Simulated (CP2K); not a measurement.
# A workflow on FH3NSi (SMILES N[SiH]F)

We compute a structure relaxation (doublet FH3NSi, AM1), then energy and forces (quartet FH3NSi, AM1), then a geometry optimisation (quartet FH3NSi, AM1), then energy and forces (doublet FH3NSi, AM1) of FH3NSi and its partners. 

The results are computed with CP2K 2026.2.

**1. Starting point**

FH3NSi: 6 atoms, total charge 0, spin state doublet. SMILES: `N[SiH]F`. Geometry: a GFN2-xTB relaxation, a rough one for these elements and not checked as a minimum. The run starts from this shape.

Bond lengths: N1–Si2 1.718 Å, Si2–F3 1.626 Å, N1–H4 1.007 Å, N1–H5 1.004 Å, Si2–H6 1.452 Å. Angles: N1–Si2–F3 102.3°, N1–Si2–H6 112.3°, F3–Si2–H6 103.8°, Si2–N1–H4 119.8°, Si2–N1–H5 122.1°, H4–N1–H5 111.8°.

**2. A geometry optimisation at AM1 (run 1)**

Contents of mol.inp:

```
&global
  project mol
  run_type GEO_OPT
  print_level LOW
&end global

&force_eval
  method Quickstep
  &dft
    charge 0
    multiplicity 2
    uks T
    &qs
      method AM1
      eps_default 1.0E-10
      &se
        &coulomb
          cutoff [angstrom] 50
          rc_range [angstrom] 0
        &end coulomb
        &exchange
          cutoff [angstrom] 50
          rc_range [angstrom] 0
        &end exchange
      &end se
    &end qs
    &poisson
      periodic NONE
      poisson_solver ANALYTIC
    &end poisson
    &scf
      scf_guess ATOMIC
      eps_scf 1.0E-07
      max_scf 80
      &diagonalization
        algorithm STANDARD
      &end diagonalization
      &mixing
        method DIRECT_P_MIXING
        alpha 0.4
      &end mixing
    &end scf
    &print
      &moments
        periodic F
        reference COM
        max_moment 1
      &end moments
      &mulliken OFF
      &end mulliken
      &hirshfeld OFF
      &end hirshfeld
    &end print
  &end dft
  &subsys
    &cell
      abc [angstrom] 15 13.3 15.2
      periodic NONE
    &end cell
    &coord
      N     -0.470480     0.147490    -0.714680
      Si     0.300200    -0.578830     0.638180
      F      1.712520     0.224020     0.703030
      H      0.063520     0.723470    -1.344780
      H     -1.256060    -0.277400    -1.172840
      H     -0.349700    -0.238760     1.891090
    &end coord
    &topology
      &center_coordinates
      &end center_coordinates
    &end topology
  &end subsys
&end force_eval

&motion
  &geo_opt
    optimizer BFGS
    max_iter 100
    max_force 4.5E-04
    rms_force 3.0E-04
  &end geo_opt
  &print
    &trajectory
      &each
        geo_opt 1
      &end each
    &end trajectory
    &forces ON
      &each
        geo_opt 1
      &end each
    &end forces
    &restart OFF
    &end restart
    &restart_history OFF
    &end restart_history
  &end print
&end motion
```

Started as:

```bash
OMP_NUM_THREADS=1 cp2k.psmp mol.inp > mol.out
```

Standard output:

```text
CP2K| version string:                                       CP2K version 2026.2
 CP2K| Input file name                                                   mol.inp

[... 163 lines left out ...]
  Step     Update method      Time    Convergence         Total energy    Change
[... 256 lines left out ...]
 OPT| Maximum step size is converged                                          NO
[... 256 lines left out ...]
  Heat of formation [kcal/mol]:                              -100.80199789853249
[... 213 lines left out ...]
 OPT| Convergence limit for maximum gradient                        0.0004500000
[... 261 lines left out ...]
 SE_DIPOLE| Moment [Debye]          1.57662879       0.40453616       1.19323798
[... 233 lines left out ...]
 OPT| RMS gradient is converged                                               NO
[... 272 lines left out ...]
 OPT| Convergence limit for maximum step size                       0.0030000000
[... 262 lines left out ...]
  Total energy [eV]:                                         -819.50043882056980
[... 206 lines left out ...]
 SE_DIPOLE| Derivative [a.u.]       0.00000000       0.00000000       0.00000000
[... 29 lines left out ...]
 -------------------------------------------------------------------------------
```

Run time: 1.1 s. Hardware: 1 thread of Arm Neoverse V1, shared host.

Steps, from the record of the run:

```
step  energy from the first frame kept (eV)  largest force (eV/Å)
   1                                 0.0000                0.7626
   2                                -0.0320                0.3913
   3                                -0.0503                0.1662
   4                                -0.0581                0.2817
   5                                -0.0653                0.2717
   6                                -0.0685                0.1480
   7                                -0.0721                0.1444
   8                                -0.0782                0.3370
   9                                -0.0861                0.5185
  10                                -0.0954                0.4589
  11                                -0.0973                0.8214
  12                                -0.1018                0.3244
  13                                -0.1053                0.3732
  14                                -0.1076                0.1538
  15                                -0.1085                0.1517
  16                                -0.1102                0.1100
  17                                -0.1107                0.0453
  18                                -0.1107                0.0598
  19                                -0.1108                0.0229
  20                                -0.1108                0.0163
  21                                -0.1108                0.0163
```

After the run. Bond lengths: N1–Si2 1.685 Å, Si2–F3 1.619 Å, N1–H4 0.986 Å, N1–H5 0.985 Å, Si2–H6 1.461 Å. Angles: N1–Si2–F3 113.7°, N1–Si2–H6 112.3°, F3–Si2–H6 112.4°, Si2–N1–H4 123.7°, Si2–N1–H5 124.6°, H4–N1–H5 111.6°.

**3. The quartet: energy and gradient at AM1 (run 2)**

Contents of mol.inp:

```
&GLOBAL
   PROJECT mol
   RUN_TYPE ENERGY_FORCE
   PRINT_LEVEL MEDIUM
&END GLOBAL
&FORCE_EVAL
   METHOD Quickstep
   &DFT
      CHARGE 0
      MULTIPLICITY 4
      UNRESTRICTED_KOHN_SHAM T
      &QS
         METHOD AM1
         EPS_DEFAULT 1.0E-10
         &SE
            &COULOMB
               CUTOFF [angstrom] 50
               RC_RANGE [angstrom] 0
            &END COULOMB
            &EXCHANGE
               CUTOFF [angstrom] 50
               RC_RANGE [angstrom] 0
            &END EXCHANGE
         &END SE
      &END QS
      &POISSON
         PERIODIC NONE
         POISSON_SOLVER ANALYTIC
      &END POISSON
      &SCF
         SCF_GUESS ATOMIC
         EPS_SCF 1.0E-07
         MAX_SCF 80
         ADDED_MOS 2
         &DIAGONALIZATION
            ALGORITHM STANDARD
         &END DIAGONALIZATION
         &MIXING
            METHOD DIRECT_P_MIXING
            ALPHA 0.4
         &END MIXING
      &END SCF
      &PRINT
         &MOMENTS
            PERIODIC F
            REFERENCE COM
            MAX_MOMENT 1
         &END MOMENTS
         &MO ON
            ENERGIES T
            OCCUPATION_NUMBERS T
            NDIGITS 6
            &EACH
               QS_SCF 0
            &END EACH
            ADD_LAST NUMERIC
         &END MO
         &HIRSHFELD OFF
         &END HIRSHFELD
      &END PRINT
   &END DFT
   &SUBSYS
      &CELL
         ABC [angstrom] 15.1 13 15.4
         PERIODIC NONE
      &END CELL
      &COORD
         N      6.881490     6.643768     6.536496
         Si     7.695994     6.142251     7.924052
         F      9.011968     7.023277     8.259863
         H      7.334513     6.961033     5.720609
         H      5.901429     6.682557     6.445684
         H      6.805235     6.013196     9.074342
      &END COORD
      &TOPOLOGY
         &CENTER_COORDINATES
         &END CENTER_COORDINATES
      &END TOPOLOGY
   &END SUBSYS
   &PRINT
      &FORCES ON
      &END FORCES
   &END PRINT
&END FORCE_EVAL
```

Started as:

```bash
OMP_NUM_THREADS=1 cp2k.psmp mol.inp > mol.out
```

Standard output:

```text
CP2K| version string:                                       CP2K version 2026.2
 CP2K| Input file name                                                   mol.inp

[... 175 lines left out ...]
  Step     Update method      Time    Convergence         Total energy    Change
[... 36 lines left out ...]
  Total energy [eV]:                                         -815.99505564700837
[... 39 lines left out ...]
 SE_DIPOLE| Dipole type                                             non-periodic
[... 1 line left out ...]
 SE_DIPOLE| Moment [Debye]          2.56536985      -0.02034259       3.28953600
[... 43 lines left out ...]
 dbcsr_finalize                    1105 11.1    0.003    0.003    0.008    0.008
[... 2 lines left out ...]
 -------------------------------------------------------------------------------
```

It took 0.3 s on 1 thread of Arm Neoverse V1, shared host.

**4. The quartet: a geometry optimisation at AM1 (run 3)**

Contents of job.inp:

```
&GLOBAL
 PROJECT job
 RUN_TYPE GEO_OPT
 PRINT_LEVEL LOW
&END GLOBAL
&FORCE_EVAL
 METHOD QUICKSTEP
 &DFT
  CHARGE 0
  MULTIPLICITY 4
  SPIN_POLARIZED T
  ! Quickstep
  &QS
   METHOD AM1
   EPS_DEFAULT 1.0E-10
   &SE
    &COULOMB
     CUTOFF [angstrom] 50
     RC_RANGE [angstrom] 0
    &END COULOMB
    &EXCHANGE
     CUTOFF [angstrom] 50
     RC_RANGE [angstrom] 0
    &END EXCHANGE
   &END SE
  &END QS
  &POISSON
   PERIODIC NONE
   POISSON_SOLVER ANALYTIC
  &END POISSON
  &SCF
   SCF_GUESS ATOMIC
   EPS_SCF 1.0E-07
   MAX_SCF 80
   ADDED_MOS 2
   &DIAGONALIZATION
    ALGORITHM STANDARD
   &END DIAGONALIZATION
   &MIXING
    METHOD DIRECT_P_MIXING
    ALPHA 0.4
   &END MIXING
  &END SCF
  &PRINT
   &MOMENTS
    PERIODIC F
    REFERENCE COM
    MAX_MOMENT 1
   &END MOMENTS
   &MULLIKEN OFF
   &END MULLIKEN
   &HIRSHFELD OFF
   &END HIRSHFELD
  &END PRINT
 &END DFT
 ! atoms, cell and kinds
 &SUBSYS
  ! vacuum box
  &CELL
   ABC [angstrom] 15.1 13 15.4
   PERIODIC NONE
  &END CELL
  &COORD
   N      6.881490     6.643768     6.536496
   Si     7.695994     6.142251     7.924052
   F      9.011968     7.023277     8.259863
   H      7.334513     6.961033     5.720609
   H      5.901429     6.682557     6.445684
   H      6.805235     6.013196     9.074342
  &END COORD
  &TOPOLOGY
   &CENTER_COORDINATES
   &END CENTER_COORDINATES
  &END TOPOLOGY
 &END SUBSYS
&END FORCE_EVAL
&MOTION
 &GEO_OPT
  OPTIMIZER BFGS
  MAX_ITER 100
  MAX_FORCE 4.5E-04
  RMS_FORCE 3.0E-04
 &END GEO_OPT
 ! extra output
 &PRINT
  &TRAJECTORY
   &EACH
    GEO_OPT 1
   &END EACH
  &END TRAJECTORY
  &FORCES ON
   &EACH
    GEO_OPT 1
   &END EACH
  &END FORCES
  &RESTART OFF
  &END RESTART
  &RESTART_HISTORY OFF
  &END RESTART_HISTORY
 &END PRINT
&END MOTION
```

Started as:

```bash
OMP_NUM_THREADS=1 cp2k.psmp job.inp > job.out
```

Standard output:

```text
CP2K| version string:                                       CP2K version 2026.2
 CP2K| Input file name                                                   job.inp

[... 204 lines left out ...]
 SE_DIPOLE| Derivative [a.u.]       0.00000000       0.00000000       0.00000000
[... 333 lines left out ...]
  Step     Update method      Time    Convergence         Total energy    Change
[... 334 lines left out ...]
 OPT| Maximum step size is converged                                          NO
[... 351 lines left out ...]
  Heat of formation [kcal/mol]:                               -33.54576251551058
[... 311 lines left out ...]
 SE_DIPOLE| Moment [Debye]          2.66873723       0.21610629       3.38341369
[... 311 lines left out ...]
 OPT| RMS gradient is converged                                               NO
[... 354 lines left out ...]
 OPT| Convergence limit for maximum step size                       0.0030000000
[... 337 lines left out ...]
  Total energy [eV]:                                         -816.63407468044579
[... 285 lines left out ...]
 SE_DIPOLE| Derivative [a.u.]       0.00000000       0.00000000       0.00000000
[... 29 lines left out ...]
 -------------------------------------------------------------------------------
```

It took 1.8 s on 1 thread of Arm Neoverse V1, shared host.

Step by step:

```
step  energy from the first frame kept (eV)  largest force (eV/Å)
   1                                 0.0000                2.4425
   3                                -0.1861                0.4789
   5                                -0.2059                0.1685
   7                                -0.2142                0.2384
   9                                -0.2286                0.2472
  11                                -0.2449                0.4464
  13                                -0.2607                0.4664
  15                                -0.2811                0.5752
  17                                -0.3057                0.3091
  19                                -0.3184                0.5292
  21                                -0.3261                0.1763
  23                                -0.3315                0.1151
  25                                -0.3400                0.2847
  27                                -0.3435                0.5519
  29                                -0.3490                0.1332
  31                                -0.3500                0.0329
  33                                -0.3502                0.0330
  35                                -0.3504                0.0071
  37                                -0.3504                0.0044
```

After the run. Bond lengths: N1–Si2 1.875 Å, Si2–F3 1.617 Å, N1–H4 1.000 Å, N1–H5 1.000 Å, Si2–H6 1.459 Å. Angles: N1–Si2–F3 120.9°, N1–Si2–H6 122.6°, F3–Si2–H6 116.6°, Si2–N1–H4 124.7°, Si2–N1–H5 124.6°, H4–N1–H5 110.7°.

**5. Energy and gradient at AM1 (run 4)**

Contents of calc.inp:

```
&FORCE_EVAL
  METHOD Quickstep
  &DFT
    MULTIPLICITY 2
    UNRESTRICTED_KOHN_SHAM T
    &QS
      METHOD AM1
      EPS_DEFAULT 1.0E-10
      &SE
        &COULOMB
          CUTOFF [angstrom] 50
          RC_RANGE [angstrom] 0
        &END COULOMB
        &EXCHANGE
          CUTOFF [angstrom] 50
          RC_RANGE [angstrom] 0
        &END EXCHANGE
      &END SE
    &END QS
    &POISSON
      PERIODIC NONE
      POISSON_SOLVER ANALYTIC
    &END POISSON
    &SCF
      SCF_GUESS ATOMIC
      EPS_SCF 1.0E-07
      MAX_SCF 80
      &DIAGONALIZATION
        ALGORITHM STANDARD
      &END DIAGONALIZATION
      &MIXING
        METHOD DIRECT_P_MIXING
        ALPHA 0.4
      &END MIXING
    &END SCF
    &PRINT
      &MOMENTS
        PERIODIC F
        REFERENCE COM
        MAX_MOMENT 1
      &END MOMENTS
      &MO ON
        ENERGIES T
        OCCUPATION_NUMBERS T
        NDIGITS 6
        &EACH
          QS_SCF 0
        &END EACH
        ADD_LAST NUMERIC
      &END MO
      &HIRSHFELD OFF
      &END HIRSHFELD
    &END PRINT
  &END DFT
  &SUBSYS
    &CELL
      ABC 14.9 14 15.4
      PERIODIC NONE
    &END CELL
    &COORD
      N      6.884655     6.692533     6.742567
      Si     7.741310     6.410944     8.385963
      F      8.994502     7.328933     8.836272
      H      7.138427     6.245193     5.884587
      H      6.107246     7.306700     6.605309
      H      7.324288     5.372394     9.321479
    &END COORD
    &TOPOLOGY
      &CENTER_COORDINATES
      &END CENTER_COORDINATES
    &END TOPOLOGY
  &END SUBSYS
  &PRINT
    &FORCES ON
    &END FORCES
  &END PRINT
&END FORCE_EVAL

&GLOBAL
  PROJECT_NAME calc
  RUN_TYPE ENERGY_FORCE
  PRINT_LEVEL MEDIUM
&END GLOBAL
```

Started as:

```bash
OMP_NUM_THREADS=1 cp2k.psmp -i calc.inp > calc.out 2>&1
```

Standard output:

```text
CP2K| version string:                                       CP2K version 2026.2
 CP2K| Input file name                                                  calc.inp

[... 174 lines left out ...]
  Step     Update method      Time    Convergence         Total energy    Change
[... 28 lines left out ...]
  *** SCF run converged in    26 steps ***
[... 6 lines left out ...]
  Total energy [eV]:                                         -818.59630724911312
[... 2 lines left out ...]
  Heat of formation [kcal/mol]:                               -80.92783899013737
[... 34 lines left out ...]
 SE_DIPOLE| Dipole type                                             non-periodic
 SE_DIPOLE| Moment [a.u.]           0.41385131       0.25013898       0.22338481
 SE_DIPOLE| Moment [Debye]          1.05190501       0.63578981       0.56778750
 SE_DIPOLE| Derivative [a.u.]       0.00000000       0.00000000       0.00000000
[... 45 lines left out ...]
 -------------------------------------------------------------------------------
```

It took 0.28 s on 1 thread of Arm Neoverse V1, shared host.

**6. Results**

| quantity | value |
| --- | --- |
| run 1, AM1: total energy at the end | -30.11609 Eh |
| run 1, AM1: dipole moment | 2.03 D |
| run 1, AM1: heat of formation | -101.8 kcal/mol |
| quartet, run 2: total energy | -29.98727 Eh |
| quartet, run 2: dipole moment | 4.17 D |
| quartet, run 2: HOMO energy (highest over α and β) | -6.70 eV |
| quartet, run 2: LUMO energy (lowest over α and β) | -1.82 eV |
| quartet, run 2: heat of formation | -20.9 kcal/mol |
| quartet, run 2: largest force on an atom | 4.556 eV/Å |
| quartet, run 3: total energy at the end | -30.01075 Eh |
| quartet, run 3: dipole moment | 4.39 D |
| quartet, run 3: heat of formation | -35.7 kcal/mol |
| run 4, AM1: total energy | -30.08286 Eh |
| run 4, AM1: dipole moment | 1.35 D |
| run 4, AM1: HOMO energy (highest over α and β) | -7.95 eV |
| run 4, AM1: heat of formation | -80.9 kcal/mol |
| run 4, AM1: largest force on an atom | 3.838 eV/Å |
| adiabatic energy of the quartet above the doublet (no zero-point term) | 2.866 eV |

What this shows: The adiabatic energy of the quartet above the doublet (no zero-point term) is 2.87 eV (277 kJ/mol). The largest force (run 4, AM1) is 3.84 eV/Å: the shape isn't a stationary point for this species at this level. The optimisation (run 1, AM1) took 20 steps. The optimisation (quartet, run 3) took 36 steps.
